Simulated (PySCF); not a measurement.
Molecule: fumaronitrile, C₄H₂N₂.

Bonds (- single, = double, # triple, : aromatic): N1#C2 1.159 Å, C2-C3 1.424 Å, C3=C4 1.347 Å, C4-C5 1.424 Å, C5#N6 1.160 Å. C3 carries H7; C4 carries H8. Stereochemistry as in N#C/C=C/C#N.

Spin–spin couplings on one PBE0-D3(BJ)/def2-SVP geometry, PySCF 2.14.0 with density-fitted response routines, gas phase, non-relativistic, equivalent pairs averaged; isotopes ¹³C, ¹H, ¹⁵N; functional B3LYP.

Q: How do the couplings (Hz) change with the basis set? Times are CPU seconds on shared hosts with different chips, so compare them loosely. Far from the basis limit: 6-31G-J, pcJ-0, 6-31G*, def2-TZVP, cc-pVTZ.

A: 
```tsv
basis set	functions	¹J(C3,H7)	¹J(C2,C3)	¹J(C3,C4)	¹J(N1,C2)	²J(C3,H8)	²J(N1,C3)	³J(H7,H8)	core-s
6-31G-J	80	192.5	94.9	90.7	-9.5	-7.1	6.2	18.6	10
pcJ-0	84	168.1	74.9	70.4	4.3	-7.7	6.1	17.3	7.9
6-31G*	88	184.4	105.2	103.6	-20.3	-7.6	5.0	15.8	8.9
pcJ-1	182	185.8	96.3	89.9	-19.7	-5.5	4.6	18.9	25
def2-TZVP	198	177.7	93.2	88.4	-16.1	-5.0	4.7	15.4	24
cc-pVTZ	208	167.2	81.8	90.4	-41.7	-4.0	4.1	15.3	30
aug-cc-pVTZ-J	316	188.9	92.0	86.5	-17.8	-5.4	4.8	19.2	51
```

The Fermi-contact term samples the wavefunction at the nucleus, which is why sets with added tight s functions (names with J) are made for couplings.

Hardware used for the timed runs behind this: one thread of Arm Neoverse V2 or Intel Xeon Platinum 8259CL (where recorded). Some machines were shared with other jobs.
